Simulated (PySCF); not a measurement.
# CH2N2 (methanediimine) at 4 levels

Wanted: a comparison of 4 runs (B3LYP/def2-TZVP, M06-2X/def2-TZVP, revPBE/def2-TZVP, wB97M-V/def2-TZVP) of CH2N2 (methanediimine). 

Program for the calculation: PySCF 2.14.0.

1 further run of the same task is left out (set aside as unsound or not needed).

### 1 The molecule

CH2N2 has 5 atoms, charge 0, and is taken as a singlet. As SMILES, `N=C=N`. The N1–H4 distance was set to 1.818 Å, away from the relaxed value. At this shape a bond of the SMILES string is far longer than usual.

Bond lengths: N1–C2 1.217 Å, C2–N3 1.217 Å, N3–H5 1.010 Å. Angles: N1–C2–N3 171.2°, C2–N3–H5 119.5°.

### 2 A single-point energy at B3LYP/def2-TZVP (run 1)

Contents of calc.py:

```python
from pyscf import gto, dft

molecule = gto.M(
    atom='''
N     -0.787089    -0.852786     0.146720
C      0.427831    -0.795306     0.106050
N      1.633241    -0.901566    -0.023260
H     -1.767940     0.622550    -0.262140
H      2.237651    -0.695626     0.759470
''',
    basis='def2-tzvp',
    spin=0,
    verbose=4,
    max_memory=1860,
    charge=0,
)

mf = dft.RKS(molecule)
mf.xc = 'b3lyp'
mf.conv_tol = 1e-10
mf.grids.level = 5
mf.kernel()
if not mf.converged:
    mf = mf.newton().run(mf.mo_coeff, mf.mo_occ)

e_tot = mf.e_tot
print('E(%s) = %.9f' % ('B3LYP', e_tot))
```

Command:

```sh
$ OMP_NUM_THREADS=1 python calc.py
```

What it wrote:

```text
PySCF version 2.14.0

[... 75 lines left out ...]
converged SCF energy = -148.718918279972
E(B3LYP) = -148.718918280
```

Run time: 15 s. Hardware: 1 thread of Arm Neoverse V1, shared host; peak memory 0.52 GiB.

### 3 A single-point energy at M06-2X/def2-TZVP (run 2)

Contents of input.py:

```python
from pyscf import gto, dft

mol = gto.Mole()
mol.atom = '''
N     -1.487383    -1.611532     0.277261
C      0.808483    -1.502911     0.200405
N      3.086378    -1.703713    -0.043955
H     -3.340922     1.176449    -0.495373
H      4.228548    -1.314543     1.435190
'''
mol.basis = 'def2-tzvp'
mol.max_memory = 1860
mol.unit = 'bohr'
mol.charge = 0
mol.verbose = 4
mol.build()

mf = dft.RKS(mol, xc='m06-2x')
mf.grids.level = 5
mf.conv_tol = 1e-10
mf.kernel()
if not mf.converged:
    mf = mf.newton().run(mf.mo_coeff, mf.mo_occ)

e_tot = mf.e_tot
print(f'total energy: {e_tot:.8f} hartree')
```

Command:

```sh
$ OMP_NUM_THREADS=1 python input.py
```

What it wrote:

```text
PySCF version 2.14.0

[... 78 lines left out ...]
converged SCF energy = -148.641783953675
total energy: -148.64178395 hartree
```

It took 35 s on 1 thread of Arm Neoverse V1, shared host; peak memory 0.59 GiB.

Run 3 isn't shown in full; the table further down has it.

### 4 A single-point energy at wB97M-V/def2-TZVP (run 4)

Contents of input.py:

```python
from pyscf import gto, dft

mol = gto.Mole()
mol.atom = '''
N   -0.787089  -0.852786   0.146720
C    0.427831  -0.795306   0.106050
N    1.633241  -0.901566  -0.023260
H   -1.767940   0.622550  -0.262140
H    2.237651  -0.695626   0.759470
'''
mol.verbose = 3
mol.max_memory = 1860
mol.basis = 'def2-tzvp'
mol.build()

mf = dft.RKS(mol)
mf.xc = 'wb97m-v'
mf.nlcgrids.level = 1
mf.conv_tol = 1e-10
mf.grids.level = 5
mf.kernel()
if not mf.converged:
    mf = mf.newton().run(mf.mo_coeff, mf.mo_occ)

energy = mf.e_tot
print('Final energy', energy)
```

Command:

```sh
$ OMP_NUM_THREADS=1 python input.py
```

What it wrote:

```text
converged SCF energy = -148.654543571743
Final energy -148.65454357174252
```

Run time: 69 s. Hardware: 1 thread of Arm Neoverse V1, shared host; peak memory 0.59 GiB.

### 5 All runs side by side

```csv
run,level,nlc grid,energy (Eh),dipole moment (D),HOMO energy (eV),LUMO energy (eV),wall time
1,B3LYP/def2-TZVP,–,-148.718918,2.16,-7.93,-4.17,15 s
2,M06-2X/def2-TZVP,–,-148.641784,2.32,-9.18,-3.10,35 s
3,revPBE/def2-TZVP,–,-148.691512,2.06,-6.85,-4.68,16 s
4,wB97M-V/def2-TZVP,1,-148.654544,2.26,-10.10,-1.94,69 s
```

### 6 Outcome

| quantity | value |
| --- | --- |
| run 4: total energy | -148.65454 Eh |
| run 4: dipole moment | 2.26 D |
| run 4: HOMO energy | -10.10 eV |
| run 4: LUMO energy | -1.94 eV |
| run 4: HOMO–LUMO gap | 8.17 eV |

In words: The dipole moment (its size) runs from 2.06 D (revPBE/def2-TZVP) to 2.32 D (M06-2X/def2-TZVP). The HOMO–LUMO gap runs from 2.17 eV (revPBE/def2-TZVP) to 8.17 eV (wB97M-V/def2-TZVP). Totals of different functionals can't be ranked against each other. In runs 1, 2, 3, 4 a closed-shell determinant meets a far-stretched bond, which it describes badly. All runs together took 2.2 min, the longest 69 s.
